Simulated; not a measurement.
A run for the program: R-CCSD(T)/cc-pVTZ on C2H4O (SMILES CC=O).

Input:
```yaml
crystal:
  periodic: [false, false, false]
  atoms:
    - {symbol: C, position_ang: [-0.64746983, -0.04027409, 0.00205550]}
    - {symbol: C, position_ang: [0.85146950, 0.02389995, -0.00519348]}
    - {symbol: O, position_ang: [1.57847531, -0.93036001, -0.09637827]}
    - {symbol: H, position_ang: [-1.02660755, 0.40732474, 0.92551436]}
    - {symbol: H, position_ang: [-0.99269934, -1.06855893, -0.08575329]}
    - {symbol: H, position_ang: [-1.04147926, 0.56149995, -0.82227494]}
    - {symbol: H, position_ang: [1.27831118, 1.04646842, 0.08203014]}
basis:
  gaussian:
    orbitals: cc-pVTZ
magnetization: {spin_polarized: false}
correlation: {method: ccsd_t, electrons: outside_noble_gas}
scf: {lower_state_search: off}
```

The head of its log:

```
WARN dft: RAYON_NUM_THREADS=1 ignored (pool sized by the plan → 1); use --threads N
Functional definition: HF
these checks for a lower state are left out or cut short: stability, starts, cluster_reference, orbital_swaps, neighbouring_geometries, increment
integrals: 0.33 GiB planned
834 factors; integrals over basis functions are off by at most 1.2e-3 eV
mean field: 0.28 GiB planned
mean field evaluation 1: about -4159.7634 eV, gradient 3.6e1 eV
mean field evaluation 2: about -4159.7640 eV, gradient 3.6e1 eV
mean field evaluation 4: about -4162.5914 eV, gradient 4.0e0 eV
mean field evaluation 8: about -4162.6575 eV, gradient 1.9e-1 eV
mean field -4162.65771072 eV, -152.9748493181 hartree, gradient 5.0e-6 eV, S^2 0.000000; 0 other end points of the search recorded, 0 dependent functions left out
3 core orbitals not correlated
reference -4162.65771072 eV, -152.9748493181 hartree; 9, 9 occupied and 134, 134 virtual orbitals, 834 factors
```

Problem. Predict the final total energy.

Solution. -153.5862 hartree (reference determinant -152.9748, T1 diagnostic 0.014).
